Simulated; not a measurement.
Input file:

```yaml
crystal:
  periodic: [false, false, false]
  atoms:
    - {symbol: C, position_ang: [0.000000, 0.000000, 0.000000]}
    - {symbol: P, position_ang: [0.000000, 0.000000, 1.549700]}
basis:
  gaussian: {orbitals: def2-SVPD}
magnetization: {spin_polarized: false, initial_magnetization: 1}
hamiltonian: {xc: hf}
output: {forces: true, orbitals: {seedname: orbitals}}
```

```sh
$ dft run in.yaml --threads 1 --pin off --events-out ev --progress --plain --max-ram 2393MiB
```

The program prints:

```
417 factors; integrals over basis functions are off by at most 7.5e-4 eV
mean field evaluation 1: about -10293.2731 eV, gradient 1.1e1 eV
mean field evaluation 2: about -10293.2774 eV, gradient 1.1e1 eV
mean field evaluation 4: about -10294.2266 eV, gradient 2.7e0 eV
mean field evaluation 8: about -10294.4388 eV, gradient 1.6e-1 eV
mean field evaluation 16: about -10293.9288 eV, gradient 7.5e0 eV
mean field evaluation 32: about -10277.0127 eV, gradient 3.7e1 eV
mean field -10294.43915327 eV, -378.3136610612 hartree, gradient 1.4e-5 eV, S^2 0.750000; 1 other end points of the search recorded, 0 dependent functions left out
the calculation of the forces begins
reference -10294.43915327 eV, -378.3136610612 hartree; 11, 10 occupied and 33, 34 virtual orbitals, 417 factors
Total energy: -10294.43915327 eV, -378.3136610612 hartree
Atom 0 at     0.000000     0.000000     0.000000 Å, force     0.000000    -0.000000     1.620976 eV/Å
Atom 1 at     0.000000     0.000000     1.549700 Å, force    -0.000000     0.000000    -1.620976 eV/Å
Dipole moment:    -0.000000     0.000000     0.147181 e Å
```

Forces (eV/Å):
```
C    0.000  0.000  1.621
P    0.000  0.000 -1.621
```

Ran on 1 thread of AMD EPYC 9B14, shared host: 0.3 s wall, 0.09 GiB peak host memory.
